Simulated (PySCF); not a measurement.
# C4H5FO: core binding energies at several levels of theory, part 3 of 4

PySCF 2.14.0. Atoms count from 0. Earlier steps stand in the parts before.

**8. Core-electron binding energies: SCAN, X2C**

What the job is given:

```
{"job": {"kind": "xps", "basis": "pcX-1"}, "charge": 0, "multiplicity": 1}
C     -1.760089     0.376489    -0.155794
O     -0.848352    -0.443008    -0.869736
C      0.394486    -0.400377    -0.445536
C      1.628441    -0.827539    -0.547635
C      1.324991     0.126520     0.541804
F      1.242198    -0.327560     1.846180
H     -2.763649     0.115075    -0.511932
H     -1.689436     0.187886     0.926764
H     -1.570364     1.443334    -0.353545
H      2.390375    -1.441821    -1.018571
H      1.692843     1.164477     0.571120
```

Level: delta-SCF UKS SCAN, pcX-1 on the ionised atom, pcseg-1 elsewhere, spin-free X2C.

Log:

```text
ground state, core basis on atom 0 (C), 119 functions
  cycle   1  E = -330.32169295  |g| = 5.87e-01
  cycle   2  E = -330.24343200  |g| = 9.05e-01
  cycle   3  E = -330.38099526  |g| = 1.38e-01
  cycle   4  E = -330.38461959  |g| = 4.72e-02
  cycle   5  E = -330.38498936  |g| = 2.83e-02
  cycle   6  E = -330.38519245  |g| = 4.68e-03
  cycle   7  E = -330.38519633  |g| = 1.35e-03
  cycle   8  E = -330.38519781  |g| = 5.38e-04
  cycle   9  E = -330.38519896  |g| = 1.40e-04
  E(ground) = -330.39212632 Eh
hole in C 1s of atom 0
  cycle   1  E = -319.07577105  |g| = 1.49e+00
  cycle   2  E = -316.65736641  |g| = 2.41e+00
  cycle   3  E = -319.01500162  |g| = 1.14e+00
  cycle   4  E = -319.53125612  |g| = 4.74e-01
  cycle   5  E = -319.60460161  |g| = 1.98e-01
  cycle   6  E = -319.61696870  |g| = 9.59e-02
  cycle   7  E = -319.62090852  |g| = 2.41e-02
  cycle   8  E = -319.62119630  |g| = 6.12e-03
  cycle   9  E = -319.62122073  |g| = 3.16e-03
  cycle  10  E = -319.62122554  |g| = 2.10e-03
  cycle  11  E = -319.62122999  |g| = 6.96e-04
  cycle  12  E = -319.62122997  |g| = 3.95e-04
  E(ion) = -319.62693773 Eh   <S^2> = 0.7734   hole on atom = 1.000   binding energy = 292.936 eV
ground state, core basis on atom 1 (O), 119 functions
  cycle   1  E = -330.38728122  |g| = 3.87e-02
  cycle   2  E = -330.38711055  |g| = 4.19e-02
  cycle   3  E = -330.38755454  |g| = 6.43e-03
  cycle   4  E = -330.38755091  |g| = 7.28e-03
  cycle   5  E = -330.38756519  |g| = 1.06e-03
  cycle   6  E = -330.38756619  |g| = 2.68e-04
  E(ground) = -330.39249527 Eh
hole in O 1s of atom 1
  cycle   1  E = -309.73024726  |g| = 2.22e+00
  cycle   2  E = -308.28441422  |g| = 2.65e+00
  cycle   3  E = -310.08065441  |g| = 9.48e-01
  cycle   4  E = -310.37854211  |g| = 5.89e-01
  cycle   5  E = -310.54098209  |g| = 1.19e-01
  cycle   6  E = -310.54531627  |g| = 5.58e-02
  cycle   7  E = -310.54661693  |g| = 1.65e-02
  cycle   8  E = -310.54670262  |g| = 7.74e-03
  cycle   9  E = -310.54673331  |g| = 2.35e-03
  cycle  10  E = -310.54674241  |g| = 1.67e-03
  cycle  11  E = -310.54675167  |g| = 1.35e-03
  cycle  12  E = -310.54676955  |g| = 9.13e-04
  cycle  13  E = -310.54677821  |g| = 5.14e-04
  cycle  14  E = -310.54677845  |g| = 3.09e-04
  E(ion) = -310.55338912 Eh   <S^2> = 0.7676   hole on atom = 1.000   binding energy = 539.850 eV
ground state, core basis on atom 2 (C), 119 functions
  cycle   1  E = -330.38637005  |g| = 3.27e-02
  cycle   2  E = -330.38586124  |g| = 5.45e-02
  cycle   3  E = -330.38652337  |g| = 1.20e-02
  cycle   4  E = -330.38655352  |g| = 5.97e-03
  cycle   5  E = -330.38656061  |g| = 1.39e-03
  cycle   6  E = -330.38656225  |g| = 3.11e-04
  E(ground) = -330.39427190 Eh
hole in C 1s of atom 2
  cycle   1  E = -319.06561700  |g| = 1.52e+00
  cycle   2  E = -317.78515395  |g| = 2.22e+00
  cycle   3  E = -319.43244616  |g| = 6.63e-01
  cycle   4  E = -319.49740789  |g| = 5.32e-01
  cycle   5  E = -319.61903505  |g| = 1.65e-01
  cycle   6  E = -319.62798595  |g| = 6.39e-02
  cycle   7  E = -319.62956538  |g| = 2.05e-02
  cycle   8  E = -319.62985936  |g| = 8.51e-03
  cycle   9  E = -319.63001211  |g| = 6.25e-03
  cycle  10  E = -319.63011078  |g| = 3.89e-03
  cycle  11  E = -319.63014800  |g| = 1.82e-03
  cycle  12  E = -319.63015123  |g| = 4.75e-04
  E(ion) = -319.63701949 Eh   <S^2> = 0.8233   hole on atom = 1.000   binding energy = 292.720 eV
ground state, core basis on atom 3 (C), 119 functions
  cycle   1  E = -330.38696396  |g| = 5.07e-02
  cycle   2  E = -330.38479650  |g| = 1.04e-01
  cycle   3  E = -330.38749267  |g| = 1.25e-02
  cycle   4  E = -330.38752005  |g| = 6.75e-03
  cycle   5  E = -330.38752772  |g| = 9.77e-04
  cycle   6  E = -330.38752864  |g| = 3.34e-04
  E(ground) = -330.39544405 Eh
hole in C 1s of atom 3
  cycle   1  E = -319.13197251  |g| = 1.51e+00
  cycle   2  E = -317.91810006  |g| = 2.12e+00
  cycle   3  E = -319.49572112  |g| = 7.16e-01
  cycle   4  E = -319.64254665  |g| = 4.08e-01
  cycle   5  E = -319.69875712  |g| = 1.27e-01
  cycle   6  E = -319.70461798  |g| = 4.15e-02
  cycle   7  E = -319.70523877  |g| = 1.24e-02
  cycle   8  E = -319.70530102  |g| = 5.36e-03
  cycle   9  E = -319.70532185  |g| = 2.24e-03
  cycle  10  E = -319.70532543  |g| = 1.61e-03
  cycle  11  E = -319.70532807  |g| = 4.32e-04
  E(ion) = -319.71272553 Eh   <S^2> = 0.7808   hole on atom = 1.000   binding energy = 290.692 eV
ground state, core basis on atom 4 (C), 119 functions
  cycle   1  E = -330.38611092  |g| = 4.14e-02
  cycle   2  E = -330.38529225  |g| = 6.94e-02
  cycle   3  E = -330.38641371  |g| = 1.29e-02
  cycle   4  E = -330.38644621  |g| = 7.06e-03
  cycle   5  E = -330.38645649  |g| = 1.39e-03
  cycle   6  E = -330.38645773  |g| = 4.22e-04
  E(ground) = -330.39294199 Eh
hole in C 1s of atom 4
  cycle   1  E = -319.05559198  |g| = 1.50e+00
  cycle   2  E = -316.85671806  |g| = 2.61e+00
  cycle   3  E = -319.34247037  |g| = 8.02e-01
  cycle   4  E = -319.52603310  |g| = 4.83e-01
  cycle   5  E = -319.60279223  |g| = 1.25e-01
  cycle   6  E = -319.60715015  |g| = 6.75e-02
  cycle   7  E = -319.60943151  |g| = 2.17e-02
  cycle   8  E = -319.60961966  |g| = 7.20e-03
  cycle   9  E = -319.60964060  |g| = 4.25e-03
  cycle  10  E = -319.60965116  |g| = 1.52e-03
  cycle  11  E = -319.60965369  |g| = 5.26e-04
  cycle  12  E = -319.60965351  |g| = 2.32e-04
  E(ion) = -319.61690952 Eh   <S^2> = 0.7737   hole on atom = 1.000   binding energy = 293.231 eV
ground state, core basis on atom 5 (F), 119 functions
  cycle   1  E = -330.38162269  |g| = 4.17e-02
  cycle   2  E = -330.38144797  |g| = 3.98e-02
  cycle   3  E = -330.38179545  |g| = 1.38e-02
  cycle   4  E = -330.38182731  |g| = 6.14e-03
  cycle   5  E = -330.38183256  |g| = 1.53e-03
  cycle   6  E = -330.38183269  |g| = 4.73e-04
  E(ground) = -330.39103106 Eh
hole in F 1s of atom 5
  cycle   1  E = -304.07255141  |g| = 2.57e+00
  cycle   2  E = -303.58565934  |g| = 2.31e+00
  cycle   3  E = -304.69556248  |g| = 7.26e-01
  cycle   4  E = -304.85746609  |g| = 4.54e-01
  cycle   5  E = -304.94989775  |g| = 8.88e-02
  cycle   6  E = -304.95092491  |g| = 6.80e-02
  cycle   7  E = -304.95286724  |g| = 1.31e-02
  cycle   8  E = -304.95294191  |g| = 5.80e-03
  cycle   9  E = -304.95295684  |g| = 1.49e-03
  cycle  10  E = -304.95295908  |g| = 3.41e-04
  E(ion) = -304.96794435 Eh   <S^2> = 0.7572   hole on atom = 1.000   binding energy = 691.797 eV
```

It took 50 s on 1 thread of Arm Neoverse N1, shared host; peak memory 0.53 GiB.

The holes in one table. −ε is the ground-state orbital energy:

```
     hole  stands for                                    environment  ΔSCF (eV)  −ε (eV)   ⟨S²⟩
C1s on C0          C0                      methyl carbon bonded to O     292.94    275.4  0.773
O1s on O1          O1                                   ether oxygen     539.85    518.1  0.768
C1s on C2          C2                   alkene carbon bearing oxygen     292.72    275.7  0.823
C1s on C3          C3  β carbon of an enol-ether or enamine type C=C     290.69    273.9  0.781
C1s on C4          C4   three-membered-ring carbon bearing a halogen     293.23    276.0  0.774
F1s on F5          F5                      fluorine on an sp3 carbon     691.80    665.4  0.757
```

**9. Core-electron binding energies: SCAN, X2C**

Settings changed since step 8:

```diff
@@ -1,2 +1,2 @@
-{"job": {"kind": "xps", "basis": "pcX-1"}, "charge": 0, "multiplicity": 1}
+{"job": {"kind": "xps", "basis": "def2-TZVP"}, "charge": 0, "multiplicity": 1}
 C     -1.760089     0.376489    -0.155794
```

With the program's defaults for keys left out, this is: delta-SCF UKS SCAN, def2-TZVP on the ionised atom, pcseg-1 elsewhere, spin-free X2C.

Log:

```text
ground state, core basis on atom 0 (C), 126 functions
  cycle   1  E = -330.34163242  |g| = 5.88e-01
  cycle   2  E = -330.26177884  |g| = 9.11e-01
  cycle   3  E = -330.40139642  |g| = 1.40e-01
  cycle   4  E = -330.40515954  |g| = 4.78e-02
  cycle   5  E = -330.40553535  |g| = 2.85e-02
  cycle   6  E = -330.40574227  |g| = 4.43e-03
  cycle   7  E = -330.40574348  |g| = 1.22e-03
  cycle   8  E = -330.40574374  |g| = 5.75e-04
  cycle   9  E = -330.40574456  |g| = 1.37e-04
  E(ground) = -330.41304178 Eh
hole in C 1s of atom 0
  cycle   1  E = -319.09597491  |g| = 1.46e+00
  cycle   2  E = -316.67534925  |g| = 2.29e+00
  cycle   3  E = -318.96918655  |g| = 1.19e+00
  cycle   4  E = -319.53439933  |g| = 4.78e-01
  cycle   5  E = -319.61200289  |g| = 1.99e-01
  cycle   6  E = -319.62478408  |g| = 9.45e-02
  cycle   7  E = -319.62828733  |g| = 2.75e-02
  cycle   8  E = -319.62866484  |g| = 6.86e-03
  cycle   9  E = -319.62869304  |g| = 3.76e-03
  cycle  10  E = -319.62869979  |g| = 2.20e-03
  cycle  11  E = -319.62870528  |g| = 7.68e-04
  cycle  12  E = -319.62870582  |g| = 3.66e-04
  E(ion) = -319.63447258 Eh   <S^2> = 0.7722   hole on atom = 1.000   binding energy = 293.300 eV
ground state, core basis on atom 1 (O), 126 functions
  cycle   1  E = -330.43112576  |g| = 4.15e-02
  cycle   2  E = -330.42998479  |g| = 8.38e-02
  cycle   3  E = -330.43140631  |g| = 1.11e-02
  cycle   4  E = -330.43143239  |g| = 4.49e-03
  cycle   5  E = -330.43143753  |g| = 1.26e-03
  cycle   6  E = -330.43143736  |g| = 2.52e-04
  E(ground) = -330.43699299 Eh
hole in O 1s of atom 1
  cycle   1  E = -309.76884009  |g| = 2.14e+00
  cycle   2  E = -308.34228684  |g| = 2.47e+00
  cycle   3  E = -310.06428251  |g| = 9.85e-01
  cycle   4  E = -310.42401175  |g| = 5.52e-01
  cycle   5  E = -310.56350574  |g| = 1.30e-01
  cycle   6  E = -310.56905635  |g| = 5.63e-02
  cycle   7  E = -310.57036926  |g| = 1.60e-02
  cycle   8  E = -310.57044877  |g| = 8.16e-03
  cycle   9  E = -310.57048239  |g| = 2.39e-03
  cycle  10  E = -310.57049105  |g| = 1.71e-03
  cycle  11  E = -310.57050189  |g| = 1.37e-03
  cycle  12  E = -310.57051738  |g| = 9.41e-04
  cycle  13  E = -310.57052596  |g| = 5.10e-04
  cycle  14  E = -310.57052671  |g| = 2.95e-04
  E(ion) = -310.57697842 Eh   <S^2> = 0.7672   hole on atom = 1.000   binding energy = 540.419 eV
ground state, core basis on atom 2 (C), 126 functions
  cycle   1  E = -330.41108499  |g| = 7.07e-02
  cycle   2  E = -330.40816812  |g| = 1.41e-01
  cycle   3  E = -330.41192594  |g| = 1.37e-02
  cycle   4  E = -330.41196915  |g| = 4.58e-03
  cycle   5  E = -330.41197439  |g| = 5.87e-04
  cycle   6  E = -330.41197399  |g| = 3.79e-04
  E(ground) = -330.42033691 Eh
hole in C 1s of atom 2
  cycle   1  E = -319.09251404  |g| = 1.48e+00
  cycle   2  E = -317.85005915  |g| = 2.08e+00
  cycle   3  E = -319.41937320  |g| = 7.00e-01
  cycle   4  E = -319.52962997  |g| = 4.93e-01
  cycle   5  E = -319.63147632  |g| = 1.69e-01
  cycle   6  E = -319.64121335  |g| = 6.26e-02
  cycle   7  E = -319.64276750  |g| = 1.99e-02
  cycle   8  E = -319.64306511  |g| = 8.95e-03
  cycle   9  E = -319.64324511  |g| = 6.57e-03
  cycle  10  E = -319.64335884  |g| = 4.24e-03
  cycle  11  E = -319.64340295  |g| = 1.99e-03
  cycle  12  E = -319.64340820  |g| = 5.84e-04
  cycle  13  E = -319.64340846  |g| = 3.39e-04
  E(ion) = -319.65049102 Eh   <S^2> = 0.8250   hole on atom = 1.000   binding energy = 293.062 eV
ground state, core basis on atom 3 (C), 126 functions
  cycle   1  E = -330.40845288  |g| = 2.61e-02
  cycle   2  E = -330.40794196  |g| = 5.14e-02
  cycle   3  E = -330.40861269  |g| = 7.41e-03
  cycle   4  E = -330.40861959  |g| = 4.17e-03
  cycle   5  E = -330.40862237  |g| = 5.70e-04
  cycle   6  E = -330.40862271  |g| = 2.03e-04
  E(ground) = -330.41720943 Eh
hole in C 1s of atom 3
  cycle   1  E = -319.15284336  |g| = 1.48e+00
  cycle   2  E = -317.95637906  |g| = 1.99e+00
  cycle   3  E = -319.46382565  |g| = 7.68e-01
  cycle   4  E = -319.66484442  |g| = 3.56e-01
  cycle   5  E = -319.70545083  |g| = 1.30e-01
  cycle   6  E = -319.71187763  |g| = 4.15e-02
  cycle   7  E = -319.71254536  |g| = 1.20e-02
  cycle   8  E = -319.71260587  |g| = 5.41e-03
  cycle   9  E = -319.71263089  |g| = 2.57e-03
  cycle  10  E = -319.71263577  |g| = 1.56e-03
  cycle  11  E = -319.71263814  |g| = 5.72e-04
  cycle  12  E = -319.71263857  |g| = 1.48e-04
  E(ion) = -319.72031807 Eh   <S^2> = 0.7806   hole on atom = 1.000   binding energy = 291.077 eV
ground state, core basis on atom 4 (C), 126 functions
  cycle   1  E = -330.41161289  |g| = 2.43e-02
  cycle   2  E = -330.41130181  |g| = 4.36e-02
  cycle   3  E = -330.41172025  |g| = 7.86e-03
  cycle   4  E = -330.41173157  |g| = 3.99e-03
  cycle   5  E = -330.41173366  |g| = 7.14e-04
  cycle   6  E = -330.41173419  |g| = 2.25e-04
  E(ground) = -330.41872155 Eh
hole in C 1s of atom 4
  cycle   1  E = -319.08186895  |g| = 1.47e+00
  cycle   2  E = -316.91799371  |g| = 2.48e+00
  cycle   3  E = -319.33022611  |g| = 8.32e-01
  cycle   4  E = -319.54337099  |g| = 4.71e-01
  cycle   5  E = -319.61561574  |g| = 1.27e-01
  cycle   6  E = -319.62050646  |g| = 6.13e-02
  cycle   7  E = -319.62230492  |g| = 2.24e-02
  cycle   8  E = -319.62251790  |g| = 7.83e-03
  cycle   9  E = -319.62254417  |g| = 4.63e-03
  cycle  10  E = -319.62255702  |g| = 1.54e-03
  cycle  11  E = -319.62255901  |g| = 5.86e-04
  cycle  12  E = -319.62256018  |g| = 2.71e-04
  E(ion) = -319.62990792 Eh   <S^2> = 0.7731   hole on atom = 1.000   binding energy = 293.579 eV
ground state, core basis on atom 5 (F), 126 functions
  cycle   1  E = -330.44458273  |g| = 5.55e-02
  cycle   2  E = -330.44383192  |g| = 8.39e-02
  cycle   3  E = -330.44489758  |g| = 1.15e-02
  cycle   4  E = -330.44491460  |g| = 4.01e-03
  cycle   5  E = -330.44491787  |g| = 1.18e-03
  cycle   6  E = -330.44491821  |g| = 3.34e-04
  E(ground) = -330.45443377 Eh
hole in F 1s of atom 5
  cycle   1  E = -304.12078626  |g| = 2.46e+00
  cycle   2  E = -303.65715371  |g| = 2.09e+00
  cycle   3  E = -304.70158170  |g| = 7.70e-01
  cycle   4  E = -304.91560633  |g| = 4.11e-01
  cycle   5  E = -304.98852043  |g| = 9.74e-02
  cycle   6  E = -304.99010043  |g| = 6.80e-02
  cycle   7  E = -304.99203483  |g| = 1.30e-02
  cycle   8  E = -304.99210746  |g| = 6.07e-03
  cycle   9  E = -304.99212622  |g| = 1.49e-03
  cycle  10  E = -304.99212657  |g| = 3.52e-04
  E(ion) = -305.00801699 Eh   <S^2> = 0.7570   hole on atom = 1.000   binding energy = 692.432 eV
```

Run time: 55 s. Hardware: 1 thread of Arm Neoverse N1, shared host; peak memory 0.53 GiB.

The holes in one table. −ε is the ground-state orbital energy:

```
     hole  stands for                                    environment  ΔSCF (eV)  −ε (eV)   ⟨S²⟩
C1s on C0          C0                      methyl carbon bonded to O     293.30    275.4  0.772
O1s on O1          O1                                   ether oxygen     540.42    518.2  0.767
C1s on C2          C2                   alkene carbon bearing oxygen     293.06    275.6  0.825
C1s on C3          C3  β carbon of an enol-ether or enamine type C=C     291.08    273.9  0.781
C1s on C4          C4   three-membered-ring carbon bearing a halogen     293.58    275.9  0.773
F1s on F5          F5                      fluorine on an sp3 carbon     692.43    666.0  0.757
```

(Continued in part 4 of 4.)
